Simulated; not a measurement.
# Rock-salt SrTe

Method: PBE-D3(BJ) (PAW).

Numerical settings: plane-wave cutoff 500 eV, 8×8×8 k mesh, gaussian smearing 0.02 eV, scalar-relativistic PAW data made under PBE.

Cell (relaxed at this level):

```xyz
2
Lattice="0.0000 3.3074 3.3074 3.3074 0.0000 3.3074 3.3074 3.3074 0.0000" Properties=species:S:1:pos:R:3 pbc="T T T"
Sr     0.0000     0.0000     0.0000
Te     3.3074     3.3074     3.3074
```

```yaml
band_gap: 1.66 eV (on the SCF k mesh)
```

Spin–orbit coupling is not included; with these elements it can move the gap by several tenths of an eV or more.

Static lattice: no zero-point or thermal effects.

It cost roughly 10 core-seconds of CPU time.

The program is a code for electronic structure.
